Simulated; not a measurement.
A geometry optimisation was started from the structure below. [CH3]+ (intended: bonds C1–H2, C1–H3, C1–H4), every atom displaced at random, sigma 0.30 A.

```xyz
4

C      0.2718     0.2709     0.3511
H      1.3223    -0.2028    -0.4248
H     -0.8333    -0.9559    -0.3869
H     -0.7608     0.8878     0.4606
```
Charge +1, spin multiplicity 1.

### Question
Where does a relaxation with PBE0-D3(BJ)/def2-TZVP, restricted take it?

### Answer
After 8 energy evaluations the energy has fallen by 124.2 kcal/mol and the intended bonds are there. Against the start: Newly counted as bonds: C1–H2 (1.39 → 1.09 Å), C1–H3 (1.81 → 1.09 Å). The end point (D3h): minimum.

Final geometry:
```xyz
4

C      0.0000     0.0000     0.0000
H      1.0748    -0.0232    -0.1982
H     -0.6277    -0.8465    -0.2907
H     -0.4470     0.8697     0.4889
```

Bonds are judged by distance (1.2 times the sum of covalent radii, 1.32 for bridging hydrogen, 1.5 where pieces are held stiffly; atoms across a flat four-ring of two O, N, S or halogen bridges, and doubly bridged s-block atoms, are not joined).
